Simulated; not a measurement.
C axis length (Å) of solids drawn from the class of elemental solids other than molecular ones, at two levels: PBE (PAW), and HSE06 (plane waves, PAW).

```tsv
solid	PBE	HSE06	shift (%)
body-centred tetragonal In	5.035	5.020	-0.30
hcp Sc	5.165	5.222	+1.10
hcp Be	3.562	3.567	+0.14
hcp Y	5.681	5.703	+0.39
hcp Lu	5.463	5.574	+2.03
hcp Tc	4.403	4.350	-1.20
hcp Cd	5.800	5.885	+1.47
```

The shifts run from -1.20 % to +2.03 %, with a median of +0.39 %.

Over all 7 rows HSE06 is the larger in 5.

HSE06 was run on coarser k-meshes than PBE (hcp Cd: 12×12×6 against 24×24×10; hcp Y: 9×9×6 against 18×18×10). Part of a shift can come from the mesh, and the signs of the smallest shifts aren't certain.

The program's runs of these crystals have no spin polarisation. A magnetic state wasn't tried for hcp Sc, hcp Y with meta-GGA or hybrid levels, which favour moments.

Spin–orbit coupling is left out, also for the solids with elements from indium on (body-centred tetragonal In, hcp Lu); its size isn't shown.

The program's density-functional and Hartree–Fock values are scalar-relativistic unless marked +SOC, with PAW data made under PBE.
